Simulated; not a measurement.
Born–Oppenheimer molecular dynamics of F2H2Si (5 atoms, charge 0, multiplicity 1). It starts from a relaxed structure.

Level of theory: RKS PBE-D4/STO-3G.

| Item | Value |
| --- | --- |
| ensemble | NVT, Langevin thermostat |
| time step | 0.5 fs |
| steps asked | 100 |
| set temperature | 1000 K |
| friction | 0.02 /fs |
| temperature schedule | 25 steps to 1000 K, then 75 steps to 2000 K |
| seed | 717859 |

Frames 2.5 fs apart, positions in Å.

Velocities at 5.0 fs (Å/ps):

```
Si -7.49 -6.13 0.98
F 11.02 3.10 -4.57
H 29.96 -2.00 10.27
F -9.82 8.09 3.52
H -8.59 -1.33 -4.84
```

```xyz
5
Properties=species:S:1:pos:R:3 time_fs=5.0 energy_less_start_eV=0.139 T=799
Si -0.016 -0.049 -0.008
F 0.054 0.035 1.614
H 1.364 -0.010 -0.393
F -0.820 1.378 -0.522
H -0.713 -1.238 -0.549
5
Properties=species:S:1:pos:R:3 time_fs=7.5 energy_less_start_eV=0.257 T=716
Si -0.034 -0.061 -0.007
F 0.078 0.037 1.599
H 1.427 -0.033 -0.388
F -0.851 1.399 -0.514
H -0.736 -1.244 -0.565
5
Properties=species:S:1:pos:R:3 time_fs=10.0 energy_less_start_eV=0.359 T=421
Si -0.045 -0.067 -0.006
F 0.095 0.038 1.589
H 1.433 -0.057 -0.393
F -0.882 1.409 -0.505
H -0.780 -1.248 -0.532
5
Properties=species:S:1:pos:R:3 time_fs=12.5 energy_less_start_eV=0.341 T=625
Si -0.059 -0.067 -0.009
F 0.111 0.039 1.589
H 1.388 -0.058 -0.412
F -0.909 1.409 -0.494
H -0.830 -1.196 -0.474
5
Properties=species:S:1:pos:R:3 time_fs=15.0 energy_less_start_eV=0.328 T=834
Si -0.073 -0.061 -0.013
F 0.131 0.043 1.593
H 1.298 -0.062 -0.484
F -0.932 1.399 -0.478
H -0.866 -1.125 -0.425
5
Properties=species:S:1:pos:R:3 time_fs=17.5 energy_less_start_eV=0.217 T=1037
Si -0.085 -0.048 -0.017
F 0.151 0.050 1.602
H 1.224 -0.087 -0.601
F -0.950 1.385 -0.468
H -0.931 -1.092 -0.402
5
Properties=species:S:1:pos:R:3 time_fs=20.0 energy_less_start_eV=0.093 T=1189
Si -0.098 -0.037 -0.021
F 0.180 0.057 1.610
H 1.198 -0.134 -0.748
F -0.965 1.362 -0.458
H -1.041 -1.144 -0.412
5
Properties=species:S:1:pos:R:3 time_fs=22.5 energy_less_start_eV=0.196 T=821
Si -0.110 -0.032 -0.032
F 0.214 0.061 1.617
H 1.156 -0.164 -0.868
F -0.981 1.332 -0.450
H -1.111 -1.183 -0.397
5
Properties=species:S:1:pos:R:3 time_fs=25.0 energy_less_start_eV=0.152 T=740
Si -0.124 -0.033 -0.040
F 0.241 0.066 1.620
H 1.070 -0.168 -0.939
F -0.997 1.307 -0.447
H -1.113 -1.164 -0.339
5
Properties=species:S:1:pos:R:3 time_fs=27.5 energy_less_start_eV=0.140 T=734
Si -0.135 -0.034 -0.043
F 0.267 0.072 1.611
H 0.968 -0.175 -0.943
F -1.006 1.284 -0.455
H -1.060 -1.121 -0.237
5
Properties=species:S:1:pos:R:3 time_fs=30.0 energy_less_start_eV=0.229 T=804
Si -0.144 -0.034 -0.043
F 0.297 0.081 1.600
H 0.907 -0.152 -0.990
F -1.013 1.263 -0.461
H -0.989 -1.140 -0.119
5
Properties=species:S:1:pos:R:3 time_fs=32.5 energy_less_start_eV=0.152 T=1509
Si -0.152 -0.033 -0.037
F 0.340 0.090 1.576
H 0.920 -0.125 -1.065
F -1.016 1.249 -0.464
H -0.971 -1.288 -0.024
```

Of the whole run (50 fs, mean temperature of the second half 1110 K): The schedule's set-point averaged 1667 K over the second half and the system 1110 K, so it lags behind the ramp. A run of 0.05 ps of so small a system gives no equilibrium averages. Limits of this set-up: minimal basis.

Time of the run: 40 s on 1 thread of Intel(R) Xeon(R) Platinum 8488C (Sapphire Rapids), on a shared host, peak memory 0.09 GiB.
